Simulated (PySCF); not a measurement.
Species: [Cu(en)2]2+, C4H16CuN4 (charge +2 and doublet state).
Geometry (PBE0-D3(BJ)/def2-SVP, Å), atoms numbered from 1 in this order:
```xyz
25
C4H16CuN4 angstrom
C     -2.7666   -0.1338   -0.8263
C     -2.7811   -0.3558    0.6685
N     -1.6103    0.3411    1.2519
Cu    -0.0058    0.0874   -0.0006
N     -1.4325   -0.5232   -1.3410
N      1.4329    0.6019    1.3656
C      2.6930    0.8979    0.6432
C      2.8364   -0.0993   -0.4834
N      1.5881   -0.0771   -1.2817
H     -3.5716   -0.7011   -1.3183
H     -2.9285    0.9292   -1.0658
H     -2.6946   -1.4278    0.9066
H     -3.7245   -0.0014    1.1113
H     -1.4530    0.0270    2.2134
H     -1.8108    1.3445    1.3306
H     -1.3822   -1.5441   -1.4318
H     -1.3012   -0.1659   -2.2913
H      1.1779    1.3874    1.9705
H      1.5788   -0.1877    2.0044
H      3.5630    0.8632    1.3170
H      2.6284    1.9250    0.2504
H      3.7173    0.1275   -1.1035
H      2.9723   -1.1190   -0.0891
H      1.5497   -0.8886   -1.9046
H      1.5931    0.7365   -1.9071
```

The hyperfine couplings belong to this conformer and change with its torsions.

As a line formula: [Cu(en)2]2+ (`C1C[NH2]->[Cu+2]2(<-[NH2]1)<-[NH2]CC[NH2]->2`) [radical] (charge +2).

Method used: UKS PBE0, IGLO-III on C N, def2-TZVP with uncontracted s and p shells and three added tight s functions on Cu, pcH-1 on H, non-relativistic, mean-field spin-orbit, GIAO (PySCF 2.14.0). No counter-ion or solvent screens the charge of this multiply charged ion. Scalar relativity, which matters for contact couplings of copper and heavier atoms, is left out. Principal g shifts over 0.08 occur, large for a second-order treatment of spin–orbit coupling, so g is rough.

Q: What are Nα, Nβ and the exact ⟨S²⟩?

A: Nα = 48, Nβ = 47 (95 in all), and S(S+1) = 0.75 for S = 1/2.

Mulliken spin populations, one withheld:

```json
{"atom": "C1", "bound to": "C2, N5, H10, H11", "population": "-0.0039"}
{"atom": "C2", "bound to": "C1, N3, H12, H13", "population": "-0.0039"}
{"atom": "N3", "bound to": "C2, Cu4, H14, H15", "population": "+0.1150"}
{"atom": "Cu4", "bound to": "N3, N5, N6, N9", "population": "?"}
{"atom": "N5", "bound to": "Cu4, C1, H16, H17", "population": "+0.1150"}
{"atom": "N6", "bound to": "Cu4, C7, H18, H19", "population": "+0.1150"}
{"atom": "C7", "bound to": "N6, C8, H20, H21", "population": "-0.0039"}
{"atom": "C8", "bound to": "C7, N9, H22, H23", "population": "-0.0039"}
{"atom": "N9", "bound to": "C8, Cu4, H24, H25", "population": "+0.1153"}
{"atom": "H10", "bound to": "C1", "population": "+0.0037"}
{"atom": "H11", "bound to": "C1", "population": "+0.0002"}
{"atom": "H12", "bound to": "C2", "population": "+0.0002"}
{"atom": "H13", "bound to": "C2", "population": "+0.0037"}
{"atom": "H14", "bound to": "N3", "population": "-0.0033"}
{"atom": "H15", "bound to": "N3", "population": "-0.0026"}
{"atom": "H16", "bound to": "N5", "population": "-0.0027"}
{"atom": "H17", "bound to": "N5", "population": "-0.0034"}
{"atom": "H18", "bound to": "N6", "population": "-0.0034"}
{"atom": "H19", "bound to": "N6", "population": "-0.0026"}
{"atom": "H20", "bound to": "C7", "population": "+0.0037"}
{"atom": "H21", "bound to": "C7", "population": "+0.0001"}
{"atom": "H22", "bound to": "C8", "population": "+0.0037"}
{"atom": "H23", "bound to": "C8", "population": "+0.0002"}
{"atom": "H24", "bound to": "N9", "population": "-0.0033"}
{"atom": "H25", "bound to": "N9", "population": "-0.0026"}
```

Q: Fill in the missing population.

A: 1 − (0.4363) gives +0.564, since all populations sum to 2S.

Q: Sum the populations by element and by sign.

A: Copper +0.56, nitrogen +0.46, hydrogen -0.01, carbon -0.02. The positive populations sum to 1.04, the negative ones to -0.04.

Q: The run gives ⟨S²⟩ = 0.7532. What does that say of the overlap of α and β orbitals, and of the weight of higher spin?

A: Σ|⟨iα|jβ⟩|² over occupied orbitals = Nβ − [⟨S²⟩ − S(S+1)] = 47 − 0.0032 = 46.9968. If the quartet state (S + 1) were the only admixture, its weight would be 0.0032/(2S + 2) = 0.11 %. For Kohn–Sham this describes the determinant of the orbitals, not the true wave function.

Q: What Fermi-contact NMR shifts do the couplings of C1/C2/C7/C8, N3/N5/N6/N9, H10 (×8), H14 (×8) imply at 250 K (Curie law, g = gₑ)?

A: δ = a_FC·h·gₑ μB S(S+1)/(3 g_N μN kT), with k/h = 20836.6 MHz/K:

```tsv
nuclei	isotope	a_FC (MHz)	g_N	contact shift (ppm)
C1/C2/C7/C8	13C	-3.37	1.4048	-423
N3/N5/N6/N9	14N	31.86	0.4038	+13925
H10 (×8)	1H	5.54	5.5857	+175
H14 (×8)	1H	-6.01	5.5857	-190
```

All at the stated temperature. Entries for several nuclei are means.

Nuclei that the bonding pattern makes equivalent are averaged, as if the motion that swaps them (rotation, inversion, ring flip) were fast. The 1H value of +5.5 MHz is a mean of couplings from 0.1 to 11.0 MHz in this one geometry, not an average over conformers.

Time and hardware: the PySCF run behind this (25 atoms in its input) needed 18 min of wall time on one thread of Arm Neoverse V1, with a peak memory of 1.4 GiB. The host was shared with other jobs, which can slow a run.
